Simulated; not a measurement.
Results of HSE06 (PAW) for hcp Lu.

An unreconstructed slab of the (11-20) face, with its geometry taken from r²SCAN and not relaxed again under HSE06 (forces of up to 0.26 eV/Å remain), has 12 atoms, two equal faces of 33.221 Å² each and an energy of -176780.9118 eV. A bulk cell of 4 atoms with the same orientation and in-plane k mesh has -58928.5181 eV. Energies are extrapolated to zero smearing.

Numerical settings: plane-wave cutoff 500 eV, 6×4×1 k mesh (along the axes of the cell as run), Fermi–Dirac smearing 0.1 eV, scalar-relativistic PAW data made under PBE.

Worked out: γ = (E_slab − N E_bulk per atom)/2A = [-176780.9118 − 12 × (-58928.5181/4)]/(2 × 33.221) = 0.0699 eV/Å². With 16.022 J/m² per eV/Å² this is 1.12 J/m², or 2.32 eV per surface cell and face.

Note: exact exchange on metals is sensitive to the k mesh and can open a false gap; the run warned that the count of filled bands differs between k points; the run warned that its SCF threshold was loose for the stress; the run warned that its exchange threshold was loose for the stress.
